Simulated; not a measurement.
The input, for the program:

```yaml
crystal:
  periodic: [false, false, false]
  atoms:
    - {symbol: C, position_ang: [0.064568, 0.023749, -2.526034]}
    - {symbol: Al, position_ang: [-0.100306, 0.032123, -0.573140]}
    - {symbol: O, position_ang: [-0.023685, -0.000301, 1.066380]}
    - {symbol: H, position_ang: [0.059423, -0.055571, 2.032794]}
basis:
  gaussian: {orbitals: STO-3G}
magnetization: {spin_polarized: false, initial_magnetization: 2}
correlation: {method: fic_nevpt4_sd, electrons: all, active_space: {window: {electrons: 4, orbitals: 5}, states: [{multiplicity: 3, weights: [1, 1, 1, 1]}]}}
```

```sh
$ dft run in.yaml --threads 1 --pin off --events-out ev --progress --plain --max-ram 2393MiB
```

Q: Roughly how long does this take on 1 thread of Arm Neoverse V2, shared host, and how much host memory?

A: 0.72 s wall and 0.08 GiB.

```
334 factors; integrals over basis functions are off by at most 4.6e-8 eV
mean field evaluation 1: about -9538.9748 eV, gradient 2.4e1 eV
mean field evaluation 2: about -9539.0057 eV, gradient 2.4e1 eV
mean field evaluation 4: about -9541.0505 eV, gradient 1.9e0 eV
mean field evaluation 8: about -9541.0765 eV, gradient 7.1e-4 eV
mean field -9541.07651169 eV, -350.6280946308 hartree, gradient 2.5e-6 eV, S^2 2.000000; 0 other end points of the search recorded, 0 dependent functions left out
reference -9541.07651169 eV, -350.6280946308 hartree; 15, 13 occupied and 5, 7 virtual orbitals, 334 factors
state -9541.81600598 eV, -350.6552705445 hartree
state -9538.44513425 eV, -350.5313932933 hartree
state -9538.20409002 eV, -350.5225350812 hartree
state -9538.10453074 eV, -350.5188763451 hartree
state -9541.81600598 eV, -350.6552705445 hartree; corrected -9544.25602931 eV, -350.7449397481 hartree
state -9538.44513425 eV, -350.5313932933 hartree; corrected -9541.11814444 eV, -350.6296246061 hartree
state -9538.20409002 eV, -350.5225350812 hartree; corrected -9540.95587737 eV, -350.6236614013 hartree
state -9538.10453074 eV, -350.5188763451 hartree; corrected -9541.00849895 eV, -350.6255952085 hartree
Total energy: -9541.83463752 eV, -350.6559552410 hartree
```

Natural occupations, averaged over the states: 1.6683 0.9312 0.7771 0.5408 0.0826.

The total printed last is the weighted mean of the 4 states, 2.421 eV above the lowest of them, and is no single state's energy. The correction changes the order of the states.
